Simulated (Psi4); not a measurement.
# C2ClF3 (chlorotrifluoroethylene): HF/STO-3G

Aim: the vertical singlet–triplet gap of C2ClF3 (chlorotrifluoroethylene) at HF/STO-3G, from 2 runs. 

The results are computed with Psi4 1.11.

2 further runs of the same task are left out: 2 set aside as unsound or not needed.

## 1. The molecule

C2ClF3: 6 atoms, total charge 0, spin state singlet. SMILES: `FC(F)=C(F)Cl`. The coordinates come from a PBE0-D4/def2-TZVP relaxation.

Bond lengths: F1–C2 1.308 Å, C2–F3 1.307 Å, C2–C4 1.324 Å, C4–F5 1.324 Å, C4–Cl6 1.693 Å. Angles: F1–C2–F3 112.6°, F1–C2–C4 123.3°, F3–C2–C4 124.1°, C2–C4–F5 120.3°, C2–C4–Cl6 123.9°, F5–C4–Cl6 115.8°.

## 2. Energy and forces at HF/STO-3G

The input, c2clf3.json:

```json
{
  "schema_name": "qcschema_input",
  "schema_version": 1,
  "molecule": {
    "schema_name": "qcschema_molecule",
    "schema_version": 2,
    "symbols": ["F", "C", "F", "C", "F", "Cl"],
    "geometry": [1.42670543, -3.09699656, 0.22956393, -0.16019208, -1.21360101, 0.45003828, -2.2135118, -1.84218062, 1.66925178, 0.28175817, 1.07202273, -0.46759383, 2.41609044, 1.55331708, -1.68257435, -1.75088795, 3.52745727, -0.19864801],
    "molecular_charge": 0,
    "molecular_multiplicity": 1,
    "fix_symmetry": "c1",
    "fix_com": true,
    "fix_orientation": true
  },
  "driver": "gradient",
  "model": {
    "method": "scf",
    "basis": "STO-3G"
  },
  "keywords": {
    "puream": true,
    "e_convergence": 1e-09,
    "d_convergence": 1e-08,
    "scf_type": "pk"
  }
}
```

On the command line:

```
$ psi4 --qcschema c2clf3.json -n 1 --memory 2200MB
```

stdout:

```text
[...]
  Running in c1 symmetry.
[...]
  Nuclear repulsion =  295.745276202135244
[...]
  Multiplicity = 1
[...]
  Nalpha       = 28
  Nbeta        = 28
[...]
    Number of basis functions: 34
[...]
   @RHF iter   1:  -823.25922219301049   -1.79304e+00   1.42092e-02 DIIS/ADIIS
[...]
   @RHF iter  11:  -823.43720223449634   -1.36424e-12   3.43197e-09 DIIS
[...]
    Orbital Energies [Eh]
    ---------------------
    Doubly Occupied:
       1A   -103.751517     2A    -26.038156     3A    -26.035831
       4A    -26.022863     5A    -11.235422     6A    -11.181192
       7A    -10.430507     8A     -7.875045     9A     -7.868794
      10A     -7.868739    11A     -1.626838    12A     -1.571495
      13A     -1.556293    14A     -1.118987    15A     -0.976749
      16A     -0.761236    17A     -0.694212    18A     -0.681527
      19A     -0.676731    20A     -0.590112    21A     -0.588898
      22A     -0.547379    23A     -0.544240    24A     -0.522617
      25A     -0.469500    26A     -0.457998    27A     -0.430498
      28A     -0.290377
[...]
  @RHF Final Energy:  -823.43720223449634
   => Energetics <=
    Nuclear Repulsion Energy =            295.7452762021352441
    One-Electron Energy =               -1733.5374499419913263
    Two-Electron Energy =                 614.3549715053596856
    Total Energy =                       -823.4372022344963398
[...]
 Multipole Moments:
 ------------------------------------------------------------------------------------
     Multipole            Electronic (a.u.)      Nuclear  (a.u.)        Total (a.u.)
 ------------------------------------------------------------------------------------
 L = 1.  Multiply by 2.5417464519 to convert [e a0] to [Debye]
 Dipole X            :         14.5206049          -14.3721420            0.1484629
 Dipole Y            :        -29.0325851           28.6445630           -0.3880221
 Dipole Z            :          1.5801540           -1.5361772            0.0439768
 Magnitude           :                                                    0.4177755
[...]
  -Total Gradient:
     Atom            X                  Y                   Z
    ------   -----------------  -----------------  -----------------
       1       -0.037504835090     0.040242283290     0.006507050374
       2        0.000923504020    -0.038118750363     0.011155456732
       3        0.046923402748     0.012511862354    -0.027299258958
       4       -0.018426638451     0.044377739209    -0.004297148713
       5       -0.035903463117    -0.010420351543     0.021143550889
       6        0.043988029884    -0.048592782948    -0.007209650324
[...]
```

The result, in JSON:

```text
{
 "driver": "gradient",
 "model": {
  "method": "scf",
  "basis": "STO-3G"
 },
 "success": true,
 "return_result": [-0.03750483508964764, 0.040242283290068015, 0.006507050373974643, 0.0009235040203823828, -0.03811875036325511, 0.011155456731845642, 0.04692340274755091, 0.012511862353794104, -0.027299258957540068, -0.01842663845082604, 0.04437773920868954, -0.004297148713109437, -0.03590346311670467, -0.010420351543389259, 0.021143550888787277, 0.04398802988413045, -0.04859278294807853, -0.007209650324365012],
 "properties": {
  "calcinfo_nbasis": 34,
  "calcinfo_nmo": 34,
  "calcinfo_nalpha": 28,
  "calcinfo_nbeta": 28,
  "calcinfo_natom": 6,
  "nuclear_repulsion_energy": 295.74527620213524,
  "return_energy": -823.4372022344963,
  "return_gradient": [-0.03750483508964764, 0.040242283290068015, 0.006507050373974643, 0.0009235040203823828, -0.03811875036325511, 0.011155456731845642, 0.04692340274755091, 0.012511862353794104, -0.027299258957540068, -0.01842663845082604, 0.04437773920868954, -0.004297148713109437, -0.03590346311670467, -0.010420351543389259, 0.021143550888787277, 0.04398802988413045, -0.04859278294807853, -0.007209650324365012],
  "scf_one_electron_energy": -1733.5374499419913,
  "scf_two_electron_energy": 614.3549715053597,
  "scf_dipole_moment": [0.14846293288797696, -0.3880221329378344, 0.0439768128612672],
  "scf_total_energy": -823.4372022344963,
  "scf_total_gradient": [-0.03750483508964764, 0.040242283290068015, 0.006507050373974643, 0.0009235040203823828, -0.03811875036325511, 0.011155456731845642, 0.04692340274755091, 0.012511862353794104, -0.027299258957540068, -0.01842663845082604, 0.04437773920868954, -0.004297148713109437, -0.03590346311670467, -0.010420351543389259, 0.021143550888787277, 0.04398802988413045, -0.04859278294807853, -0.007209650324365012],
  "scf_iterations": 11
 }
}
```

Wall time 1 s (1 thread of AMD EPYC 9R45 (Zen 5), shared host); peak memory 0.18 GiB.

## 3. The triplet, same level

The input, calc.in:

```
memory 2200 mb

molecule system {
  0 3
  F      0.754980    -1.638860     0.121480
  C     -0.084770    -0.642210     0.238150
  F     -1.171340    -0.974840     0.883330
  C      0.149100     0.567290    -0.247440
  F      1.278540     0.821980    -0.890380
  Cl    -0.926530     1.866650    -0.105120
  symmetry c1
}

set {
  basis STO-3G
  reference uhf
  puream true
  e_convergence 1e-09
  d_convergence 1e-08
  scf_type pk
  maxiter 100
}

energy_value, wavefunction = gradient("hf", return_wfn=True)
print_variables()
```

On the command line:

```
$ psi4 -i calc.in -o calc.out -n 1
```

calc.out, shortened:

```text
[...]
  Running in c1 symmetry.
[...]
  Nuclear repulsion =  295.745276287558966
[...]
  Multiplicity = 3
[...]
  Nalpha       = 29
  Nbeta        = 27
[...]
    Number of basis functions: 34
[...]
   @UHF iter   1:  -823.15440329299042   -1.68822e+00   1.28876e-02 DIIS/ADIIS
[...]
   @UHF iter  14:  -823.30514535625821   -1.02318e-12   4.51118e-09 DIIS
[...]
   @S^2 Observed:                2.019394546E+00
[...]
  @UHF Final Energy:  -823.30514535625821
   => Energetics <=
    Nuclear Repulsion Energy =            295.7452762875589656
    One-Electron Energy =               -1733.5813457327308242
    Two-Electron Energy =                 614.5309240889137072
    Total Energy =                       -823.3051453562582083
  UHF NO Occupations:
  HONO-2 :   27  A 1.9949148
  HONO-1 :   28  A 1.0000000
[...]
 Multipole Moments:
 ------------------------------------------------------------------------------------
     Multipole            Electronic (a.u.)      Nuclear  (a.u.)        Total (a.u.)
 ------------------------------------------------------------------------------------
 L = 1.  Multiply by 2.5417464519 to convert [e a0] to [Debye]
 Dipole X            :          0.6597955           -0.4576464            0.2021491
 Dipole Y            :         -1.1522041            0.9612407           -0.1909634
 Dipole Z            :          0.0208226           -0.0638291           -0.0430066
 Magnitude           :                                                    0.2813909
[...]
  -Total Gradient:
     Atom            X                  Y                   Z
    ------   -----------------  -----------------  -----------------
       1       -0.045440538595     0.039412843983     0.010742757772
       2        0.049982038448     0.230343348029    -0.095209829001
       3        0.053670686301     0.006927159128    -0.028971661140
       4       -0.073547878207    -0.230699707020     0.107087284511
       5       -0.027002277961    -0.002340198999     0.014232364755
       6        0.042337970025    -0.043643445119    -0.007880916898
[...]
```

Run time: 1 s. Hardware: 1 thread of AMD EPYC 9R45 (Zen 5), shared host; peak memory 0.18 GiB.

## 4. Summary of results

Level: HF/STO-3G.

| quantity | value |
| --- | --- |
| singlet: total energy | -823.43720 Eh |
| singlet: dipole moment | 1.06 D |
| singlet: HOMO energy | -7.90 eV |
| singlet: LUMO energy | 7.55 eV |
| singlet: HOMO–LUMO gap | 15.45 eV |
| singlet: largest force on an atom | 3.391 eV/Å |
| triplet: total energy | -823.30515 Eh |
| triplet: dipole moment | 0.72 D |
| triplet: HOMO energy (highest over α and β) | -4.84 eV |
| triplet: LUMO energy (lowest over α and β) | 3.70 eV |
| triplet: ⟨S²⟩ | 2.019 |
| triplet: largest force on an atom | 13.615 eV/Å |
| vertical energy of the triplet above the singlet | 3.593 eV |

**Reading.** At this shape the triplet lies 3.59 eV (83 kcal/mol) above the singlet. The largest force (singlet) is 3.39 eV/Å: the shape isn't a stationary point for this species at this level. In a minimal basis such a difference can be off by several eV, whatever the method.
